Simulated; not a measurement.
The input, for the program:

```yaml
crystal:
  periodic: [false, false, false]
  atoms:
    - {symbol: Br, position_ang: [-1.006124, 0.015876, 0.000000]}
    - {symbol: H, position_ang: [0.414476, 0.015876, 0.000000]}
    - {symbol: Si, position_ang: [2.615876, 0.015876, 0.000000]}
    - {symbol: H, position_ang: [3.228056, -0.858408, 1.090012]}
    - {symbol: H, position_ang: [3.228056, -0.858408, -1.090012]}
basis:
  gaussian: {orbitals: cc-pVDZ}
magnetization: {spin_polarized: true, initial_magnetization: 0}
hamiltonian: {xc: {name: r2SCAN}}
output: {forces: true}
```

```sh
$ dft run in.yaml --threads 1 --pin off --events-out ev --progress --plain --max-ram 2393MiB
```

Output:

```
772 factors; their error is unknown
mean field evaluation 1: about -77967.9323 eV, gradient 7.0e0 eV
mean field evaluation 2: about -77968.0770 eV, gradient 5.8e0 eV
mean field evaluation 4: about -77968.3525 eV, gradient 5.4e-1 eV
mean field evaluation 8: about -77968.3331 eV, gradient 3.8e-2 eV
mean field evaluation 16: about -77968.3376 eV, gradient 2.5e-1 eV
mean field -77968.33938476 eV, -2865.2836235512 hartree, gradient 1.1e-5 eV, S^2 0.136667; 3 other end points of the search recorded, 0 dependent functions left out
the calculation of the forces begins
reference -77968.33939447 eV, -2865.2836239082 hartree; 26, 26 occupied and 34, 34 virtual orbitals, 772 factors
Total energy: -77968.33939447 eV, -2865.2836239082 hartree
Atom 0 at    -1.006124     0.015876     0.000000 Å, force    -1.270757    -0.146384     0.000000 eV/Å
Atom 1 at     0.414476     0.015876     0.000000 Å, force     1.202841     0.287653     0.000000 eV/Å
Atom 2 at     2.615876     0.015876     0.000000 Å, force     0.051560    -0.286222    -0.000000 eV/Å
Atom 3 at     3.228056    -0.858408     1.090012 Å, force     0.008178     0.072476     0.164782 eV/Å
Atom 4 at     3.228056    -0.858408    -1.090012 Å, force     0.008178     0.072476    -0.164782 eV/Å
Dipole moment:     0.423561    -0.002078     0.000000 e Å
```

Forces (eV/Å):
```
Br  -1.271 -0.146  0.000
H    1.203  0.288  0.000
Si   0.052 -0.286  0.000
H    0.008  0.072  0.165
H    0.008  0.072 -0.165
```

Ran on 1 thread of AMD EPYC 7R43, shared host: 12 s wall, 0.18 GiB peak host memory.
